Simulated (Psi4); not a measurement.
# NO2 (SMILES [O]N=O) at UOMP2/cc-pVTZ (density fitting for correlation), part 2 of 2

Psi4 1.11. Earlier steps stand in the parts before.

**3. The quartet**

The input, input.json:

```json
{
  "schema_name": "qcschema_input",
  "schema_version": 1,
  "molecule": {
    "schema_name": "qcschema_molecule",
    "schema_version": 2,
    "symbols": ["O", "N", "O"],
    "geometry": [0.39638895, -2.04504271, 0.00117163, -0.50166559, -0.0172154, -0.27569214, 0.10523885, 2.06225812, 0.27452051],
    "molecular_charge": 0,
    "molecular_multiplicity": 4,
    "fix_symmetry": "c1",
    "fix_com": true,
    "fix_orientation": true
  },
  "driver": "energy",
  "model": {
    "method": "omp2",
    "basis": "cc-pVTZ"
  },
  "keywords": {
    "reference": "uhf",
    "puream": true,
    "e_convergence": 1e-09,
    "d_convergence": 1e-08,
    "scf_type": "pk",
    "num_frozen_docc": 3,
    "maxiter": 100
  }
}
```

Started as:

```sh
$ psi4 --qcschema input.json -n 1 --memory 2200MB
```

stdout:

```text
Psi4 1.11 release

   => Loading Basis Set <=

    Name: CC-PVTZ
    Role: ORBITAL
    Keyword: BASIS

         ---------------------------------------------------------
                                   SCF
                              UHF Reference
                        1 Threads,   2098 MiB Core
         ---------------------------------------------------------

  ==> Geometry <==

    Molecular point group: c1
    Full point group: C1

    Geometry (in Bohr), charge = 0, multiplicity = 4:

       Center              X                  Y                   Z               Mass
    ------------   -----------------  -----------------  -----------------  -----------------
         O            0.396388950000    -2.045042710000     0.001171630000    15.994914619570
         N           -0.501665590000    -0.017215400000    -0.275692140000    14.003074004430
         O            0.105238850000     2.062258120000     0.274520510000    15.994914619570

  Running in c1 symmetry.

  Rotational constants: A =      8.34342  B =      0.44202  C =      0.41978 [cm^-1]
  Rotational constants: A = 250129.38573  B =  13251.45146  C =  12584.73262 [MHz]
  Nuclear repulsion =   65.620562330016966

  Charge       = 0
  Multiplicity = 4
  Electrons    = 23
  Nalpha       = 13
  Nbeta        = 10

  ==> Algorithm <==

  SCF Algorithm Type is PK.
  DIIS enabled.
  MOM disabled.
  Fractional occupation disabled.
  Guess Type is SAD.
  Energy threshold   = 1.00e-09
  Density threshold  = 1.00e-08
  Integral threshold = 1.00e-12

  ==> Primary Basis <==

  Basis Set: CC-PVTZ
    Blend: CC-PVTZ
    Number of shells: 30
    Number of basis functions: 90
    Number of Cartesian functions: 105
    Spherical Harmonics?: true
    Max angular momentum: 3

  ==> Integral Setup <==

  Using in-core PK algorithm.
   Calculation information:
      Number of atoms:                   3
      Number of AO shells:              30
      Number of primitives:             78
      Number of atomic orbitals:       105
      Number of basis functions:        90

      Integral cutoff                 1.00e-12
      Number of threads:                 1

  Performing in-core PK
  Using 16773120 doubles for integral storage.
  We computed 108255 shell quartets total.
  Whereas there are 108345 unique shell quartets.

  ==> DiskJK: Disk-Based J/K Matrices <==

    J tasked:                  Yes
    K tasked:                  Yes
    wK tasked:                  No
    Memory [MiB]:             1573
    Schwarz Cutoff:          1E-12

  Minimum eigenvalue in the overlap matrix is 2.3291767366E-03.
  Reciprocal condition number of the overlap matrix is 5.2138241688E-04.
    Using symmetric orthogonalization.

  ==> Pre-Iterations <==

  SCF Guess: Superposition of Atomic Densities via on-the-fly atomic UHF (no occupation information).

   -------------------------
    Irrep   Nso     Nmo
   -------------------------
     A         90      90
   -------------------------
    Total      90      90
   -------------------------

  ==> Iterations <==

                        Total Energy        Delta E     RMS |[F,P]|

   @UHF iter SAD:  -203.54951204772127   -2.03550e+02   0.00000e+00
   @UHF iter   1:  -203.93344626054227   -3.83934e-01   3.97002e-03 ADIIS/DIIS
   @UHF iter   2:  -203.99610584465972   -6.26596e-02   1.92380e-03 ADIIS/DIIS
   @UHF iter   3:  -204.00993001258666   -1.38242e-02   7.86415e-04 ADIIS/DIIS
   @UHF iter   4:  -204.01526529644383   -5.33528e-03   3.23699e-04 ADIIS/DIIS
   @UHF iter   5:  -204.01656512631646   -1.29983e-03   1.75773e-04 ADIIS/DIIS
   @UHF iter   6:  -204.01721079886823   -6.45673e-04   9.11801e-05 DIIS
   @UHF iter   7:  -204.01740086335263   -1.90064e-04   3.55071e-05 DIIS
   @UHF iter   8:  -204.01742971467340   -2.88513e-05   1.15994e-05 DIIS
   @UHF iter   9:  -204.01743222842509   -2.51375e-06   5.47988e-06 DIIS
   @UHF iter  10:  -204.01743283553901   -6.07114e-07   1.98192e-06 DIIS
   @UHF iter  11:  -204.01743290721879   -7.16798e-08   5.37225e-07 DIIS
   @UHF iter  12:  -204.01743291071659   -3.49780e-09   1.93349e-07 DIIS
   @UHF iter  13:  -204.01743291115227   -4.35676e-10   7.15584e-08 DIIS
   @UHF iter  14:  -204.01743291119828   -4.60147e-11   3.83505e-08 DIIS
   @UHF iter  15:  -204.01743291121156   -1.32729e-11   1.18825e-08 DIIS
   @UHF iter  16:  -204.01743291121252   -9.66338e-13   5.83389e-09 DIIS
  Energy and wave function converged.

  ==> Post-Iterations <==

   @Spin Contamination Metric:   4.305974307E-02
   @S^2 Expected:                3.750000000E+00
   @S^2 Observed:                3.793059743E+00
   @S   Expected:                1.500000000E+00
   @S   Observed:                1.500000000E+00

    Orbital Energies [Eh]
    ---------------------

    Alpha Occupied:

       1A    -20.716286     2A    -20.716262     3A    -15.718354
       4A     -1.706302     5A     -1.545957     6A     -0.999616
       7A     -0.859461     8A     -0.854407     9A     -0.828777
      10A     -0.691440    11A     -0.668907    12A     -0.497405
      13A     -0.379520

    Alpha Virtual:

      14A      0.362974    15A      0.427086    16A      0.569788
      17A      0.579513    18A      0.589694    19A      0.675241
      20A      0.715087    21A      0.755743    22A      0.783854
[... 22 lines of this table left out ...]
      89A     12.814309    90A     14.468413

    Beta Occupied:

       1A    -20.666218     2A    -20.666201     3A    -15.674716
       4A     -1.572203     5A     -1.389909     6A     -0.838497
       7A     -0.735970     8A     -0.683947     9A     -0.575044
      10A     -0.522959

    Beta Virtual:

      11A      0.002247    12A      0.142748    13A      0.221891
      14A      0.428699    15A      0.463320    16A      0.624027
      17A      0.633424    18A      0.670699    19A      0.703953
[... 23 lines of this table left out ...]
      89A     12.856509    90A     14.510996

    Final Occupation by Irrep:
              A
    DOCC [    10 ]
    SOCC [     3 ]
    NA   [    13 ]
    NB   [    10 ]

  @UHF Final Energy:  -204.01743291121252

   => Energetics <=

    Nuclear Repulsion Energy =             65.6205623300169663
    One-Electron Energy =                -409.7676317555429364
    Two-Electron Energy =                 140.1296365143134324
    Total Energy =                       -204.0174329112125235

  UHF NO Occupations:
  HONO-2 :   11  A 1.0000000
  HONO-1 :   12  A 1.0000000
  HONO-0 :   13  A 1.0000000
  LUNO+0 :   14  A 0.0116704
  LUNO+1 :   15  A 0.0032755
  LUNO+2 :   16  A 0.0024182
  LUNO+3 :   17  A 0.0016888

Computation Completed

Properties will be evaluated at   0.000000,   0.000000,   0.000000 [a0]

Properties computed using the SCF density matrix

 Multipole Moments:

 ------------------------------------------------------------------------------------
     Multipole            Electronic (a.u.)      Nuclear  (a.u.)        Total (a.u.)
 ------------------------------------------------------------------------------------

 L = 1.  Multiply by 2.5417464519 to convert [e a0] to [Debye]
 Dipole X            :         -0.4716017            0.5013633            0.0297616
 Dipole Y            :         -0.0161881            0.0172155            0.0010274
 Dipole Z            :         -0.2593355            0.2756921            0.0163566
 Magnitude           :                                                    0.0339756

 ------------------------------------------------------------------------------------

	total time  =          3 seconds =       0.05 minutes
  Constructing Basis Sets for DFOCC...

   => Loading Basis Set <=

    Name: (CC-PVTZ AUX)
    Role: JKFIT
    Keyword: DF_BASIS_SCF

   => Loading Basis Set <=

    Name: (CC-PVTZ AUX)
    Role: RIFIT
    Keyword: DF_BASIS_CC

  Module DFOCC Options:
  ----------------------------------------------------------------------------
  ACTIVE                        => (empty)
  BASIS_RELATIVISTIC            => (empty)
  BENCH                         => (empty)
  CC_DIIS_MAX_VECS              => (empty)
  CC_DIIS_MIN_VECS              => (empty)
  CC_LAMBDA                     => (empty)
  CC_MAXITER                    => (empty)
  CC_TYPE                       => (empty)
  CHOLESKY                      => FALSE           !
  CHOLESKY_TOLERANCE            => (empty)
  CI_TYPE                       => (empty)
  COMPUT_S2                     => (empty)
  CUBEPROP_BASIS_FUNCTIONS      => (empty)
  CUBEPROP_FILEPATH             => (empty)
  CUBEPROP_ISOCONTOUR_THRESHOLD => (empty)
  CUBEPROP_ORBITALS             => (empty)
  CUBEPROP_TASKS                => (empty)
  CUBIC_BASIS_TOLERANCE         => (empty)
  CUBIC_BLOCK_MAX_POINTS        => (empty)
  CUBIC_GRID_OVERAGE            => (empty)
  CUBIC_GRID_SPACING            => (empty)
  CUTOFF                        => (empty)
  DDX                           => (empty)
  DEBUG                         => (empty)
  DERTYPE                       => (empty)
  DF_BASIS_CC                   => (empty)
  DIE_IF_NOT_CONVERGED          => (empty)
  DKH_ORDER                     => (empty)
  DOCC                          => (empty)
  DO_DIIS                       => (empty)
  DO_LEVEL_SHIFT                => (empty)
  DO_SCS                        => FALSE           !
  DO_SOS                        => FALSE           !
  E3_SCALE                      => (empty)
  EKT_IP                        => (empty)
  EXTERNAL_POTENTIAL_SYMMETRY   => (empty)
  E_CONVERGENCE                 => 1e-09           !
  FREEZE_CORE                   => (empty)
  FREEZE_CORE_POLICY            => (empty)
  FROZEN_DOCC                   => (empty)
  FROZEN_UOCC                   => (empty)
  HESS_TYPE                     => (empty)
  INTEGRAL_CUTOFF               => (empty)
  INTEGRAL_PACKAGE              => (empty)
  LEVEL_SHIFT                   => (empty)
  LINEQ_SOLVER                  => (empty)
  LITERAL_CFOUR                 => (empty)
  LS_THC_BASIS_TOLERANCE        => (empty)
  LS_THC_DF                     => (empty)
  LS_THC_PRUNING_SCHEME         => (empty)
  LS_THC_RADIAL_POINTS          => (empty)
  LS_THC_SPHERICAL_POINTS       => (empty)
  LS_THC_S_EPSILON              => (empty)
  LS_THC_WEIGHTS_TOLERANCE      => (empty)
  MAT_NUM_COLUMN_PRINT          => (empty)
  MAX_MOGRAD_CONVERGENCE        => (empty)
  MAX_RADIAL_MOMENT             => (empty)
  MBIS_D_CONVERGENCE            => (empty)
  MBIS_MAXITER                  => (empty)
  MBIS_PRUNING_SCHEME           => (empty)
  MBIS_RADIAL_POINTS            => (empty)
  MBIS_SPHERICAL_POINTS         => (empty)
  MOLDEN_WITH_VIRTUAL           => (empty)
  MOLDEN_WRITE                  => (empty)
  MO_DIIS_NUM_VECS              => (empty)
  MO_MAXITER                    => (empty)
  MO_STEP_MAX                   => (empty)
  MP2_AMP_TYPE                  => (empty)
  MP2_OS_SCALE                  => (empty)
  MP2_SOS_SCALE                 => (empty)
  MP2_SOS_SCALE2                => (empty)
  MP2_SS_SCALE                  => (empty)
  MP2_TYPE                      => (empty)
  MP_TYPE                       => (empty)
  NAT_ORBS                      => FALSE           !
  NUM_FROZEN_DOCC               => 3               !
  NUM_FROZEN_UOCC               => (empty)
  NUM_GPUS                      => (empty)
  OCC_ORBS_PRINT                => (empty)
  OEPROP                        => (empty)
  OO_SCALE                      => (empty)
  OPT_METHOD                    => (empty)
  ORBITAL_OPTIMIZER_PACKAGE     => (empty)
  ORB_OPT                       => TRUE            !
  ORB_RESP_SOLVER               => (empty)
  ORTH_TYPE                     => (empty)
  PARENT_SYMMETRY               => (empty)
  PCG_BETA_TYPE                 => (empty)
  PCG_CONVERGENCE               => (empty)
  PCG_MAXITER                   => (empty)
  PCM                           => (empty)
  PE                            => (empty)
  PPL_TYPE                      => (empty)
  PRINT                         => (empty)
  PRINT_NOONS                   => (empty)
  PROPERTIES                    => (empty)
  PROPERTIES_ORIGIN             => (empty)
  PUREAM                        => TRUE            !
  QCHF                          => (empty)
  QC_MODULE                     => (empty)
  RAS1                          => (empty)
  RAS2                          => (empty)
  RAS3                          => (empty)
  RAS4                          => (empty)
  READ_SCF_3INDEX               => (empty)
  REGULARIZATION                => (empty)
  REG_PARAM                     => (empty)
  RELATIVISTIC                  => (empty)
  REMP_A                        => (empty)
  RESTRICTED_DOCC               => (empty)
  RESTRICTED_UOCC               => (empty)
  RMS_MOGRAD_CONVERGENCE        => (empty)
  R_CONVERGENCE                 => (empty)
  SCF_TYPE                      => PK              !
  SCREENING                     => (empty)
  SCS_TYPE                      => (empty)
  SOCC                          => (empty)
  SOS_TYPE                      => (empty)
  TRIPLES_IABC_TYPE             => (empty)
  WFN                           => (empty)
  WFN_TYPE                      => DF-OMP2         !
  WRITER_FILE_LABEL             => (empty)
  ZORA_BASIS_TOLERANCE          => (empty)
  ZORA_NR_DEBUG                 => (empty)
  ZORA_PRUNING_SCHEME           => (empty)
  ZORA_RADIAL_POINTS            => (empty)
  ZORA_SPHERICAL_POINTS         => (empty)

	Warning: cc_lambda option is changed to TRUE
	For this residual convergence, default PCG convergence is:     1.00e-07
	For this energy convergence, default RMS orbital gradient is:     3.16e-07
	For this energy convergence, default MAX orbital gradient is:     2.00e-06

 ==============================================================================
 ==============================================================================
 ==============================================================================

                      DF-OMP2 (DF-OO-MP2)

 ==============================================================================
 ==============================================================================
 ==============================================================================

	MO Hessian type is changed to 'APPROX_DIAG'
	MO spaces...

	 FC   AOCC   BOCC  AVIR   BVIR   FV
	------------------------------------------
	  3    10     7    77     80     0
	Number of basis functions in the DF-HF basis: 237
	Number of basis functions in the DF-CC basis: 243

	Minimum required memory for amplitudes:     13.57 MB

	Computing DF-MP2 energy using SCF MOs (Canonical DF-MP2)...
	=======================================================================
	Nuclear Repulsion Energy (a.u.)    :    65.62056233001697
	DF-HF Energy (a.u.)                :  -204.01743291121252
	REF Energy (a.u.)                  :  -204.01743291121252
	Alpha-Alpha Contribution (a.u.)    :    -0.08740169208957
	Alpha-Beta Contribution (a.u.)     :    -0.40735714059732
	Beta-Beta Contribution (a.u.)      :    -0.06559826300881
	Scaled_SS Correlation Energy (a.u.):    -0.05099998503279
	Scaled_OS Correlation Energy (a.u.):    -0.48882856871678
	DF-SCS-MP2 Total Energy (a.u.)     :  -204.55726146496207
	DF-SOS-MP2 Total Energy (a.u.)     :  -204.54699719398903
	DF-SCS(N)-MP2 Total Energy (a.u.)  :  -204.28671283218566
	DF-MP2 Correlation Energy (a.u.)   :    -0.56035709569569
	DF-MP2 Total Energy (a.u.)         :  -204.57779000690823
	=======================================================================

	Number of alpha independent-pairs:1031
	Number of beta independent-pairs :821

 ==============================================================================
 ================ Performing DF-OMP2 iterations... ============================
 ==============================================================================
	            Minimizing DF-MP2-L Functional
	            ------------------------------
 Iter       E_total           DE           RMS MO Grad      MAX MO Grad      RMS T2
 ----    ---------------    ----------     -----------      -----------     ----------
	successfully fired up coupled DIIS...
   1     -204.5917139284     -1.39e-02       3.66e-03         5.52e-02        4.60e-05
   2     -204.5961982701     -4.48e-03       2.50e-03         4.08e-02        2.94e-05
   3     -204.5995993519     -3.40e-03       1.09e-03         2.04e-02        4.19e-05
[... 23 lines of this table left out ...]
  27     -204.6005159171     -3.69e-13       1.63e-08         3.47e-07        1.35e-10

 ==============================================================================
 ======================== DF-OMP2 ITERATIONS ARE CONVERGED ====================
 ==============================================================================

	Computing MP2 energy using optimized MOs...
	=======================================================================
	Nuclear Repulsion Energy (a.u.)    :    65.62056233001697
	DF-HF Energy (a.u.)                :  -204.01743291121252
	REF Energy (a.u.)                  :  -203.99054271707888
	Alpha-Alpha Contribution (a.u.)    :    -0.09055323047676
	Alpha-Beta Contribution (a.u.)     :    -0.43742463867771
	Beta-Beta Contribution (a.u.)      :    -0.08199533092738
	Scaled_SS Correlation Energy (a.u.):    -0.05751618713471
	Scaled_OS Correlation Energy (a.u.):    -0.52490956641325
	DF-SCS-MP2 Total Energy (a.u.)     :  -204.57296847062682
	DF-SOS-MP2 Total Energy (a.u.)     :  -204.51545228349212
	DF-SCS(N)-MP2 Total Energy (a.u.)  :  -204.29422818515016
	DF-MP2 Correlation Energy (a.u.)   :    -0.58308300594820
	DF-MP2 Total Energy (a.u.)         :  -204.60051591716072
	=======================================================================

	=======================================================================
	================ DF-OMP2 FINAL RESULTS ================================
	=======================================================================
	Nuclear Repulsion Energy (a.u.)    :    65.62056233001697
	DF-HF Energy (a.u.)                :  -204.01743291121252
	REF Energy (a.u.)                  :  -203.99054271707888
	DF-SCS-OMP2 Total Energy (a.u.)    :  -204.57296847062682
	DF-SOS-OMP2 Total Energy (a.u.)    :  -204.51545228349212
	DF-SCS(N)-OMP2 Total Energy (a.u.) :  -204.29422818515016
	DF-OMP2 Correlation Energy (a.u.)  :    -0.58308300592313
	Edfomp2 - Eref (a.u.)              :    -0.60997320005677
	DF-OMP2 Total Energy (a.u.)        :  -204.60051591713565
	=======================================================================

	total time  =         27 seconds =       0.45 minutes

    Psi4 run time: 0:00:30.33
```

The result, in JSON:

```text
{
 "driver": "energy",
 "model": {
  "method": "omp2",
  "basis": "cc-pVTZ"
 },
 "success": true,
 "return_result": -204.60051591713565,
 "properties": {
  "calcinfo_nbasis": 90,
  "calcinfo_nmo": 90,
  "calcinfo_nalpha": 13,
  "calcinfo_nbeta": 10,
  "calcinfo_natom": 3,
  "nuclear_repulsion_energy": 65.62056233001697,
  "return_energy": -204.60051591713565,
  "scf_one_electron_energy": -409.76763175554294,
  "scf_two_electron_energy": 140.12963651431343,
  "scf_dipole_moment": [0.029761550730679487, 0.001027374541692945, 0.01635661396994942],
  "scf_total_energy": -204.01743291121252,
  "scf_iterations": 16,
  "mp2_same_spin_correlation_energy": -0.15299995509837738,
  "mp2_opposite_spin_correlation_energy": -0.40735714059731665,
  "mp2_singles_energy": 0.0,
  "mp2_doubles_energy": -0.560357095695694,
  "mp2_correlation_energy": -0.5603570956957071,
  "mp2_total_energy": -204.57779000690823
 }
}
```

Wall time 32 s (1 thread of Intel Xeon Platinum 8259CL at 2.50GHz (Skylake/Cascade Lake), shared host); peak memory 0.34 GiB.

**4. Results**

What follows sums up all 2 parts.

At UOMP2/cc-pVTZ (density fitting for correlation), 3 core orbitals frozen:

| quantity | value |
| --- | --- |
| doublet: total energy | -204.80382 Eh |
| doublet: HOMO energy (Hartree–Fock orbitals) (highest over α and β) | -13.51 eV |
| doublet: LUMO energy (Hartree–Fock orbitals) (lowest over α and β) | 1.24 eV |
| doublet: correlation energy (3 core orbitals frozen) | -691.1 mEh |
| doublet: ⟨S²⟩ of the reference determinant | 0.769 |
| quartet: total energy | -204.60052 Eh |
| quartet: HOMO energy (Hartree–Fock orbitals) (highest over α and β) | -10.33 eV |
| quartet: LUMO energy (Hartree–Fock orbitals) (lowest over α and β) | 0.06 eV |
| quartet: correlation energy (3 core orbitals frozen) | -583.1 mEh |
| quartet: ⟨S²⟩ of the reference determinant | 3.793 |
| vertical energy of the quartet above the doublet | 5.532 eV |

**Reading.** At this shape the quartet lies 5.53 eV (534 kJ/mol) above the doublet.
